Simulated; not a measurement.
Saddle point of CH4FNO, singlet (CH₃NO ([NH][CH][OH]) + HF → CH₃NO ([NH2][CH][O]) + HF; bonds formed: H1–F7, N5–H6; bonds broken: H1–O2, H6–F7), PBE0-D4/def2-TZVP structure:

H1  (-1.197, -0.530, 0.467)
O2  (-0.539, -1.266, 0.088)
C3  (0.500, -0.614, -0.295)
H4  (1.307, -1.208, -0.723)
N5  (0.566, 0.666, -0.171)
H6  (-0.469, 1.033, 0.331)
F7  (-1.565, 0.779, 0.786)
H8  (1.398, 1.140, -0.483)
(Å)

Energies are electronic, without zero-point energy. Barriers and step energies count from the start structure reached by relaxing down the imaginary mode; all methods use the PBE0-D4 structures, on which another method's saddle can fall below an end. Program: an electronic-structure code. Basis: def2-TZVPP, with def2-QZVPP for the basis limit. Cores are frozen in the correlated methods. B3LYP uses VWN-RPA correlation. Extrapolation: Hartree–Fock as exp(−7.88 √X), correlation as X^−2.97.

```csv
method,barrier (eV),step energy (eV)
SPW92,-0.130,-0.343
PBE-D4,0.052,-0.425
BLYP-D4,?,-0.454
r2SCAN-D4,0.085,-0.446
B97M-V,0.225,-0.474
PBE0-D4,0.133,-0.446
B3LYP-D4,0.167,-0.468
r2SCAN0-D4,0.152,-0.456
BHLYP-D4,0.258,-0.494
CAM-B3LYP-D4,0.149,-0.460
wB97X-V,0.180,-0.462
wB97M-V,?,-0.439
B2PLYP,0.189,-0.468
PBE-QIDH,?,-0.455
RPA on PBE,0.224,-0.415
HF,0.481,-0.578
MP2,0.209,-0.441
CCSD,0.294,-0.435
CCSD(T),0.246,-0.415
```

(1) Fill in the withheld barriers. (An estimate is asked for; the value comes from the calculation.)

T1 diagnostic: at most 0.016.

Answers

(1) Computed: BLYP-D4 0.117; wB97M-V 0.205; PBE-QIDH 0.186 eV. Each is the energy of the saddle less that of the start structure, by the same method.

For comparison, the barrier by CCSD(T) at an estimated basis limit (MP2 extrapolated from triple and quadruple zeta, plus CCSD(T) − MP2 in triple zeta) is 0.232 eV.

Labels in which every atom is bracketed show which atoms are joined, not bond orders.

For scale, one of the runs: CCSD(T)/def2-TZVPP, 180 basis functions, launched by `dft run in.yaml --threads 2 --pin off --events-out ev --progress --plain --max-ram 4352MiB`. The run took 17 s on 2 CPU threads of an Intel Xeon 6975P-C (shared host), with 2 GiB of host memory at its peak.
